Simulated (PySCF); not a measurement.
Structure problem from calculated spectra and properties.

Formula: C4HCl.

| Property | Result |
| --- | --- |
| 1H NMR | chemical shifts (computed TMS as zero) by class: 1.87 (1 H) ppm [GIAO HF/pcSseg-2] |
| Valence photoelectron | vertical ionisation energy: 9.59 eV [ΔSCF wB97X-D/def2-SVPD] |
| Rotational structure | rotational constant B (linear): 1.365 GHz [PBE0-D3(BJ)/def2-SVP] |
| 13C NMR | chemical shifts (computed TMS as zero) by class: 72.1 (1 C), 71.1 (1 C), 69.1 (1 C), 60.1 (1 C) ppm [GIAO HF/pcSseg-2] |
| Dipole | 0.28 D [wB97X-D/def2-SVPD] |
| UV, first state | lowest singlet excitation: 4.61 eV (269 nm, f = 0.000) [TDDFT wB97X-D/def2-SVPD] |
| NMR, other nuclei | isotropic shieldings of nuclei other than C and H, by class: 885 (1 Cl) ppm [GIAO HF/pcSseg-2] |

Electronic properties: PySCF, gas phase, density fitting. Levels stand in brackets. NMR shifts are as computed; neighbouring signals can stand in another order in a measured spectrum. Geometry: PBE0-D3(BJ)/def2-SVP; no solvent, vibrations or thermal averaging. Each NMR value is the plain mean over a class of atoms that symmetry, rotation or inversion makes alike.

Question: Propose a structure and show how it fits.

Answer: Numbering: `[CH:1]#[C:2][C:3]#[C:4][Cl:5]`. Its formula, C4HCl, gives 4 degrees of unsaturation: 0 rings and 4 π bonds in the structure found. 4 carbons fall into 4 classes; from least to most shielded: alkyne carbon [C2] (72.1 ppm), terminal alkyne carbon [C1] (71.1 ppm), alkyne carbon [C4] (69.1 ppm), alkyne carbon [C3] (60.1 ppm). The one hydrogen (1.87 ppm): alkyne hydrogen. The other shieldings belong to: 885 ppm, chlorine bonded to C [Cl5]. The optimised geometry has point group C∞v and is a linear rotor. Structure: `C#CC#CCl` (chlorodiacetylene). The assignments are read from this structure; whether some other isomer fits the data as well wasn't checked.

Wall-clock times with 6 atoms in the input: HF/pcSseg-2 NMR shielding, 12 s; PBE0-D3(BJ)/def2-SVP geometry optimisation, 25 s; TDDFT wB97X-D/def2-SVPD, 32 s. They ran on one thread (processor not recorded). Each time covers all that its run computed.
